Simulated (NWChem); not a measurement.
**C2H3F2 (SMILES [CH2]C(F)F): name the method**

The species is C2H3F2 (7 atoms), meant as a doublet with charge 0. As SMILES, `[CH2]C(F)F`. Geometry: relaxed at PBE0-D4/def2-TZVP. This is one conformer, not always the lowest.

```xyz
7

C    -0.4680    0.7431   -0.0251
C     0.3488   -0.4831   -0.0095
F     0.4999   -0.9444    1.2628
F    -0.2458   -1.4664   -0.7389
H    -1.0574    0.9780   -0.8997
H    -0.3760    1.4517    0.7854
H     1.3597   -0.3469   -0.4209
```

A calculation with NWChem 7.3.0 gave:

```json
{
  "total energy": "-277.1380 Eh",
  "dipole moment": "2.16 D",
  "⟨S²⟩": "0.754",
  "largest force": "0.643 eV/Å"
}
```

Task: Which of these levels gave the numbers?
A. HF/def2-SVP
B. PBE0/def2-SVP
C. PBE/def2-SVP
D. MP2/STO-3G

Result: B. The others give -277.1245 Eh (PBE/def2-SVP), -276.0926 Eh (HF/def2-SVP), -272.6776 Eh (MP2/STO-3G).

Run times: 4 timed runs behind this (inputs of 7 atoms) needed 2 to 30 s of wall time each, on one thread of Intel Xeon 6975P-C (Granite Rapids). Launch command of the longest: `nwchem work.nw > work.out`. The hosts were shared, so the times are rough.
